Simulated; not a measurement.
Molecular dynamics of BH$_{3}$O

Input file:

```yaml
crystal:
  periodic: [false, false, false]
  atoms:
    - { symbol: B, position_ang: [-0.044585, -0.06519, -0.072061] }
    - { symbol: H, position_ang: [0.137016, -0.138471, 1.108844] }
    - { symbol: O, position_ang: [0.940291, -0.377462, -0.942649] }
    - { symbol: H, position_ang: [1.762926, -0.651585, -0.523654] }
    - { symbol: H, position_ang: [-1.084147, 0.280809, -0.54038] }
basis:
  gaussian: { orbitals: def2-TZVP }
hamiltonian:
  xc: b3lyp
md:
  timestep: 0.5
  n_steps: 150
  ensemble: nve
  temperature: 200.0
  initial_velocities: maxwell_boltzmann
  seed: 622451
```

Run as:

```bash
$ dft run input.yaml --threads 1 --pin off --max-ram 2048MiB --backend cpu --events-out ev --progress --plain --runs-dir out
```

It starts from a relaxed structure.

Output, in part (one step line in 2, the closing report, with atoms numbered from 0):

```
md step     0: t =     0.00 fs  T =   200.0 K  F+E_penalty+E_count = -2774.45530270 eV  E_kin = 0.077556 eV  conserved = -2774.37774670 eV  (24 SCF iters)
md step     2: t =     1.00 fs  T =   173.8 K  F+E_penalty+E_count = -2774.44498512 eV  E_kin = 0.067379 eV  conserved = -2774.37760637 eV  (28 SCF iters)
md step     4: t =     2.00 fs  T =   117.9 K  F+E_penalty+E_count = -2774.42303196 eV  E_kin = 0.045725 eV  conserved = -2774.37730660 eV  (29 SCF iters)
md step     6: t =     3.00 fs  T =    76.8 K  F+E_penalty+E_count = -2774.40696669 eV  E_kin = 0.029790 eV  conserved = -2774.37717672 eV  (29 SCF iters)
md step     8: t =     4.00 fs  T =    70.2 K  F+E_penalty+E_count = -2774.40454658 eV  E_kin = 0.027226 eV  conserved = -2774.37732096 eV  (29 SCF iters)
md step    10: t =     5.00 fs  T =    78.4 K  F+E_penalty+E_count = -2774.40790756 eV  E_kin = 0.030414 eV  conserved = -2774.37749312 eV  (29 SCF iters)
md step    12: t =     6.00 fs  T =    76.3 K  F+E_penalty+E_count = -2774.40707811 eV  E_kin = 0.029594 eV  conserved = -2774.37748365 eV  (29 SCF iters)
md step    14: t =     7.00 fs  T =    63.1 K  F+E_penalty+E_count = -2774.40184345 eV  E_kin = 0.024457 eV  conserved = -2774.37738619 eV  (29 SCF iters)
md step    16: t =     8.00 fs  T =    52.2 K  F+E_penalty+E_count = -2774.39756930 eV  E_kin = 0.020248 eV  conserved = -2774.37732175 eV  (42 SCF iters)
md step    18: t =     9.00 fs  T =    54.6 K  F+E_penalty+E_count = -2774.39845257 eV  E_kin = 0.021180 eV  conserved = -2774.37727303 eV  (29 SCF iters)
md step    20: t =    10.00 fs  T =    77.6 K  F+E_penalty+E_count = -2774.40735194 eV  E_kin = 0.030077 eV  conserved = -2774.37727469 eV  (29 SCF iters)
md step    22: t =    11.00 fs  T =   119.2 K  F+E_penalty+E_count = -2774.42362688 eV  E_kin = 0.046219 eV  conserved = -2774.37740794 eV  (29 SCF iters)
md step    24: t =    12.00 fs  T =   158.4 K  F+E_penalty+E_count = -2774.43903633 eV  E_kin = 0.061420 eV  conserved = -2774.37761663 eV  (28 SCF iters)
md step    26: t =    13.00 fs  T =   164.5 K  F+E_penalty+E_count = -2774.44148991 eV  E_kin = 0.063802 eV  conserved = -2774.37768767 eV  (28 SCF iters)
md step    28: t =    14.00 fs  T =   129.0 K  F+E_penalty+E_count = -2774.42748279 eV  E_kin = 0.050005 eV  conserved = -2774.37747778 eV  (28 SCF iters)
md step    30: t =    15.00 fs  T =    83.4 K  F+E_penalty+E_count = -2774.40954787 eV  E_kin = 0.032360 eV  conserved = -2774.37718803 eV  (29 SCF iters)
md step    32: t =    16.00 fs  T =    69.7 K  F+E_penalty+E_count = -2774.40421324 eV  E_kin = 0.027033 eV  conserved = -2774.37717983 eV  (29 SCF iters)
md step    34: t =    17.00 fs  T =    89.6 K  F+E_penalty+E_count = -2774.41217028 eV  E_kin = 0.034746 eV  conserved = -2774.37742440 eV  (30 SCF iters)
md step    36: t =    18.00 fs  T =   108.5 K  F+E_penalty+E_count = -2774.41966249 eV  E_kin = 0.042087 eV  conserved = -2774.37757514 eV  (30 SCF iters)
md step    38: t =    19.00 fs  T =   103.2 K  F+E_penalty+E_count = -2774.41752912 eV  E_kin = 0.040030 eV  conserved = -2774.37749893 eV  (28 SCF iters)
md step    40: t =    20.00 fs  T =    83.2 K  F+E_penalty+E_count = -2774.40959609 eV  E_kin = 0.032254 eV  conserved = -2774.37734241 eV  (30 SCF iters)
md step    42: t =    21.00 fs  T =    71.3 K  F+E_penalty+E_count = -2774.40490437 eV  E_kin = 0.027640 eV  conserved = -2774.37726468 eV  (30 SCF iters)
md step    44: t =    22.00 fs  T =    80.0 K  F+E_penalty+E_count = -2774.40829204 eV  E_kin = 0.031004 eV  conserved = -2774.37728840 eV  (29 SCF iters)
md step    46: t =    23.00 fs  T =   106.3 K  F+E_penalty+E_count = -2774.41857509 eV  E_kin = 0.041212 eV  conserved = -2774.37736272 eV  (24 SCF iters)
md step    48: t =    24.00 fs  T =   138.0 K  F+E_penalty+E_count = -2774.43101692 eV  E_kin = 0.053525 eV  conserved = -2774.37749218 eV  (29 SCF iters)
md step    50: t =    25.00 fs  T =   154.6 K  F+E_penalty+E_count = -2774.43760313 eV  E_kin = 0.059963 eV  conserved = -2774.37763991 eV  (29 SCF iters)
md step    52: t =    26.00 fs  T =   135.8 K  F+E_penalty+E_count = -2774.43025089 eV  E_kin = 0.052642 eV  conserved = -2774.37760889 eV  (29 SCF iters)
md step    54: t =    27.00 fs  T =    88.2 K  F+E_penalty+E_count = -2774.41156236 eV  E_kin = 0.034217 eV  conserved = -2774.37734521 eV  (30 SCF iters)
md step    56: t =    28.00 fs  T =    51.2 K  F+E_penalty+E_count = -2774.39699094 eV  E_kin = 0.019858 eV  conserved = -2774.37713259 eV  (29 SCF iters)
md step    58: t =    29.00 fs  T =    55.6 K  F+E_penalty+E_count = -2774.39879642 eV  E_kin = 0.021573 eV  conserved = -2774.37722381 eV  (29 SCF iters)
md step    60: t =    30.00 fs  T =    88.6 K  F+E_penalty+E_count = -2774.41184115 eV  E_kin = 0.034350 eV  conserved = -2774.37749078 eV  (29 SCF iters)
md step    62: t =    31.00 fs  T =   111.1 K  F+E_penalty+E_count = -2774.42068899 eV  E_kin = 0.043079 eV  conserved = -2774.37760953 eV  (29 SCF iters)
md step    64: t =    32.00 fs  T =   104.7 K  F+E_penalty+E_count = -2774.41809214 eV  E_kin = 0.040616 eV  conserved = -2774.37747642 eV  (30 SCF iters)
md step    66: t =    33.00 fs  T =    87.5 K  F+E_penalty+E_count = -2774.41121425 eV  E_kin = 0.033912 eV  conserved = -2774.37730180 eV  (30 SCF iters)
md step    68: t =    34.00 fs  T =    84.8 K  F+E_penalty+E_count = -2774.41014099 eV  E_kin = 0.032869 eV  conserved = -2774.37727172 eV  (30 SCF iters)
md step    70: t =    35.00 fs  T =   102.3 K  F+E_penalty+E_count = -2774.41702767 eV  E_kin = 0.039680 eV  conserved = -2774.37734754 eV  (29 SCF iters)
md step    72: t =    36.00 fs  T =   128.7 K  F+E_penalty+E_count = -2774.42735928 eV  E_kin = 0.049906 eV  conserved = -2774.37745347 eV  (30 SCF iters)
md step    74: t =    37.00 fs  T =   146.7 K  F+E_penalty+E_count = -2774.43445651 eV  E_kin = 0.056895 eV  conserved = -2774.37756192 eV  (28 SCF iters)
md step    76: t =    38.00 fs  T =   140.0 K  F+E_penalty+E_count = -2774.43187770 eV  E_kin = 0.054273 eV  conserved = -2774.37760439 eV  (28 SCF iters)
md step    78: t =    39.00 fs  T =   103.7 K  F+E_penalty+E_count = -2774.41771364 eV  E_kin = 0.040231 eV  conserved = -2774.37748296 eV  (28 SCF iters)
md step    80: t =    40.00 fs  T =    58.3 K  F+E_penalty+E_count = -2774.39982548 eV  E_kin = 0.022590 eV  conserved = -2774.37723554 eV  (29 SCF iters)
md step    82: t =    41.00 fs  T =    40.4 K  F+E_penalty+E_count = -2774.39278416 eV  E_kin = 0.015666 eV  conserved = -2774.37711778 eV  (30 SCF iters)
md step    84: t =    42.00 fs  T =    66.5 K  F+E_penalty+E_count = -2774.40310840 eV  E_kin = 0.025799 eV  conserved = -2774.37730922 eV  (30 SCF iters)
md step    86: t =    43.00 fs  T =   108.6 K  F+E_penalty+E_count = -2774.41970335 eV  E_kin = 0.042114 eV  conserved = -2774.37758930 eV  (29 SCF iters)
md step    88: t =    44.00 fs  T =   125.4 K  F+E_penalty+E_count = -2774.42626699 eV  E_kin = 0.048640 eV  conserved = -2774.37762671 eV  (28 SCF iters)
md step    90: t =    45.00 fs  T =   110.0 K  F+E_penalty+E_count = -2774.42006929 eV  E_kin = 0.042646 eV  conserved = -2774.37742360 eV  (30 SCF iters)
md step    92: t =    46.00 fs  T =    91.1 K  F+E_penalty+E_count = -2774.41254422 eV  E_kin = 0.035307 eV  conserved = -2774.37723675 eV  (30 SCF iters)
md step    94: t =    47.00 fs  T =    96.3 K  F+E_penalty+E_count = -2774.41460901 eV  E_kin = 0.037354 eV  conserved = -2774.37725487 eV  (29 SCF iters)
md step    96: t =    48.00 fs  T =   123.7 K  F+E_penalty+E_count = -2774.42539728 eV  E_kin = 0.047970 eV  conserved = -2774.37742761 eV  (31 SCF iters)
md step    98: t =    49.00 fs  T =   148.0 K  F+E_penalty+E_count = -2774.43495552 eV  E_kin = 0.057389 eV  conserved = -2774.37756680 eV  (28 SCF iters)
md step   100: t =    50.00 fs  T =   147.8 K  F+E_penalty+E_count = -2774.43490203 eV  E_kin = 0.057308 eV  conserved = -2774.37759453 eV  (28 SCF iters)
md step   102: t =    51.00 fs  T =   118.4 K  F+E_penalty+E_count = -2774.42346893 eV  E_kin = 0.045931 eV  conserved = -2774.37753778 eV  (29 SCF iters)
md step   104: t =    52.00 fs  T =    70.6 K  F+E_penalty+E_count = -2774.40475784 eV  E_kin = 0.027389 eV  conserved = -2774.37736911 eV  (29 SCF iters)
md step   106: t =    53.00 fs  T =    31.3 K  F+E_penalty+E_count = -2774.38931969 eV  E_kin = 0.012151 eV  conserved = -2774.37716867 eV  (30 SCF iters)
md step   108: t =    54.00 fs  T =    29.8 K  F+E_penalty+E_count = -2774.38871329 eV  E_kin = 0.011552 eV  conserved = -2774.37716163 eV  (29 SCF iters)
md step   110: t =    55.00 fs  T =    66.5 K  F+E_penalty+E_count = -2774.40316152 eV  E_kin = 0.025776 eV  conserved = -2774.37738528 eV  (30 SCF iters)
md step   112: t =    56.00 fs  T =   108.1 K  F+E_penalty+E_count = -2774.41951574 eV  E_kin = 0.041904 eV  conserved = -2774.37761141 eV  (30 SCF iters)
md step   114: t =    57.00 fs  T =   120.7 K  F+E_penalty+E_count = -2774.42439887 eV  E_kin = 0.046792 eV  conserved = -2774.37760674 eV  (30 SCF iters)
md step   116: t =    58.00 fs  T =   104.7 K  F+E_penalty+E_count = -2774.41796988 eV  E_kin = 0.040588 eV  conserved = -2774.37738193 eV  (29 SCF iters)
md step   118: t =    59.00 fs  T =    92.5 K  F+E_penalty+E_count = -2774.41309117 eV  E_kin = 0.035879 eV  conserved = -2774.37721245 eV  (30 SCF iters)
md step   120: t =    60.00 fs  T =   108.9 K  F+E_penalty+E_count = -2774.41951661 eV  E_kin = 0.042222 eV  conserved = -2774.37729509 eV  (29 SCF iters)
md step   122: t =    61.00 fs  T =   142.3 K  F+E_penalty+E_count = -2774.43267403 eV  E_kin = 0.055173 eV  conserved = -2774.37750082 eV  (42 SCF iters)
md step   124: t =    62.00 fs  T =   162.0 K  F+E_penalty+E_count = -2774.44045853 eV  E_kin = 0.062836 eV  conserved = -2774.37762272 eV  (28 SCF iters)
md step   126: t =    63.00 fs  T =   149.1 K  F+E_penalty+E_count = -2774.43541423 eV  E_kin = 0.057818 eV  conserved = -2774.37759649 eV  (28 SCF iters)
md step   128: t =    64.00 fs  T =   107.8 K  F+E_penalty+E_count = -2774.41926917 eV  E_kin = 0.041817 eV  conserved = -2774.37745169 eV  (28 SCF iters)
md step   130: t =    65.00 fs  T =    61.5 K  F+E_penalty+E_count = -2774.40111880 eV  E_kin = 0.023850 eV  conserved = -2774.37726844 eV  (28 SCF iters)
md step   132: t =    66.00 fs  T =    38.6 K  F+E_penalty+E_count = -2774.39214643 eV  E_kin = 0.014974 eV  conserved = -2774.37717260 eV  (29 SCF iters)
md step   134: t =    67.00 fs  T =    53.5 K  F+E_penalty+E_count = -2774.39802151 eV  E_kin = 0.020763 eV  conserved = -2774.37725887 eV  (30 SCF iters)
md step   136: t =    68.00 fs  T =    92.5 K  F+E_penalty+E_count = -2774.41337734 eV  E_kin = 0.035889 eV  conserved = -2774.37748854 eV  (29 SCF iters)
md step   138: t =    69.00 fs  T =   120.9 K  F+E_penalty+E_count = -2774.42451912 eV  E_kin = 0.046871 eV  conserved = -2774.37764768 eV  (29 SCF iters)
md step   140: t =    70.00 fs  T =   114.8 K  F+E_penalty+E_count = -2774.42207828 eV  E_kin = 0.044530 eV  conserved = -2774.37754861 eV  (29 SCF iters)
md step   142: t =    71.00 fs  T =    88.5 K  F+E_penalty+E_count = -2774.41161844 eV  E_kin = 0.034320 eV  conserved = -2774.37729867 eV  (30 SCF iters)
md step   144: t =    72.00 fs  T =    78.3 K  F+E_penalty+E_count = -2774.40753682 eV  E_kin = 0.030354 eV  conserved = -2774.37718277 eV  (29 SCF iters)
md step   146: t =    73.00 fs  T =   101.3 K  F+E_penalty+E_count = -2774.41659725 eV  E_kin = 0.039269 eV  conserved = -2774.37732809 eV  (29 SCF iters)
md step   148: t =    74.00 fs  T =   136.2 K  F+E_penalty+E_count = -2774.43039268 eV  E_kin = 0.052821 eV  conserved = -2774.37757216 eV  (28 SCF iters)
md step   150: t =    75.00 fs  T =   147.2 K  F+E_penalty+E_count = -2774.43472967 eV  E_kin = 0.057073 eV  conserved = -2774.37765618 eV  (43 SCF iters)
Total energy: -2774.43492359 eV, -101.9586028625 hartree
Atom 0 at    -0.036200    -0.058339    -0.077758 Å, force    -0.738920    -0.107040     0.396486 eV/Å
Atom 1 at     0.099532    -0.173800     1.107721 Å, force     0.204029     0.096427    -0.008401 eV/Å
Atom 2 at     0.937273    -0.383667    -0.939812 Å, force    -0.010078     0.243732    -0.454426 eV/Å
Atom 3 at     1.776837    -0.600949    -0.537209 Å, force     0.273296    -0.198911     0.181258 eV/Å
Atom 4 at    -1.102596     0.290511    -0.509642 Å, force     0.271672    -0.034208    -0.114917 eV/Å
Dipole moment:     0.294431    -0.066271     0.160501 e Å
```

All steps were run. The conserved energy stayed within 0.13 meV per atom of its start (net change 0.018 meV per atom), so the integration is sound. Over the second half the temperature averaged 0.50 of the 200 K drawn at the start: a run that starts near a minimum puts about half its kinetic energy into the potential. A run of 0.075 ps of so small a system gives no equilibrium averages.

The same pairs are bonded in the first frame and the last. Pairs count as bonded within 1.25 times the sum of covalent radii (0.12 Å more for H–H).

Last frame:

```xyz
5
Properties=species:S:1:pos:R:3
B -0.036 -0.058 -0.078
H 0.100 -0.174 1.108
O 0.937 -0.384 -0.940
H 1.777 -0.601 -0.537
H -1.103 0.290 -0.510
```

Time of the run: 3.2 min on 1 thread of Intel(R) Xeon(R) Platinum 8175M CPU @ 2.50GHz (Skylake/Cascade Lake), on a shared host, peak memory 0.13 GiB.
